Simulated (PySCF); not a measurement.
## How the method moves the HOMO and LUMO of `C/C=C(/F)CF`

C4H6F2.
Cartesian coordinates in Å at the PBE0-D3(BJ)/def2-SVP level; atoms count from 1:
```xyz
12
C4H6F2 angstrom
C      1.6256   -0.5587   -0.3478
C      0.5913    0.4998   -0.5400
C     -0.6875    0.4865   -0.1717
F     -1.4632    1.5550   -0.4336
C     -1.5317   -0.5340    0.5256
F     -0.8627   -1.6841    0.8259
H      2.0171   -0.8977   -1.3211
H      2.4855   -0.1553    0.2117
H      1.2400   -1.4296    0.1920
H      0.9005    1.4202   -1.0487
H     -2.3955   -0.7741   -0.1207
H     -1.9293   -0.0910    1.4566
```

Basis pcSseg-2 throughout (PySCF), one geometry. One conformer (not necessarily the lowest) at the PBE0-D3(BJ)/def2-SVP geometry, without solvent, vibrations or thermal averaging.

Question: How do the orbital energies, the gap and the dipole change with the method?

Answer: 
```csv
method,kind,HOMO (eV),LUMO (eV),gap (eV),μ (D),SCF cycles
BLYP,GGA,-5.82,-0.50,5.32,0.18,16
OPBE,GGA,-5.88,-0.48,5.40,0.15,15
B97-D,GGA,-5.90,-0.51,5.39,0.17,15
PBE,GGA,-5.93,-0.59,5.34,0.17,16
KT2,GGA,-5.96,-0.56,5.40,0.21,16
KT3,GGA,-5.99,-0.57,5.42,0.20,16
BP86,GGA,-6.02,-0.67,5.35,0.17,16
LDA,LDA,-6.09,-0.80,5.29,0.20,15
B97-2,global hybrid,-6.89,0.35,7.24,0.20,14
B3LYP,global hybrid,-6.95,0.14,7.09,0.21,14
PBE0,global hybrid,-7.14,0.40,7.55,0.20,14
mPW1PW91,global hybrid,-7.17,0.38,7.55,0.20,14
BHandHLYP,global hybrid,-8.24,1.11,9.35,0.24,13
CAM-B3LYP,range-separated hybrid,-8.51,1.28,9.79,0.22,13
wB97X-D,range-separated hybrid,-8.98,2.22,11.20,0.19,13
HF,Hartree–Fock,-9.81,2.69,12.50,0.25,11
LC-wPBE,range-separated hybrid,-9.85,2.42,12.27,0.19,13
```

The HOMO spans 4.03 eV, from BLYP down to LC-wPBE, and the gap runs from 5.29 eV (LDA) to 12.50 eV (HF). Over the methods BLYP (0 %), OPBE (0 %), B97-D (0 %), PBE (0 %), KT2 (0 %), KT3 (0 %), BP86 (0 %), LDA (0 %), B97-2 (21 %), B3LYP (20 %), PBE0 (25 %), mPW1PW91 (25 %), BHandHLYP (50 %), HF (100 %), a straight line through the gap against the share of exact exchange rises by 0.73 eV for each 10 % (correlation coefficient 0.996). The dipole ranges from 0.15 D (OPBE) to 0.25 D (HF). This basis has no diffuse functions.

Run times: 17 timed runs behind this (inputs of 12 atoms) needed 29 to 86 s of wall time each (median 62 s), on one thread of Arm Neoverse V2. Of these: HF/pcSseg-2 NMR shielding, 29 s; B3LYP/pcSseg-2 NMR shielding, 49 s; KT3/pcSseg-2 NMR shielding, 52 s; PBE0/pcSseg-2 NMR shielding, 67 s; BLYP/pcSseg-2 NMR shielding, 70 s; CAM-B3LYP/pcSseg-2 NMR shielding, 86 s. This isn't a like-for-like benchmark. The hosts were shared with other jobs.
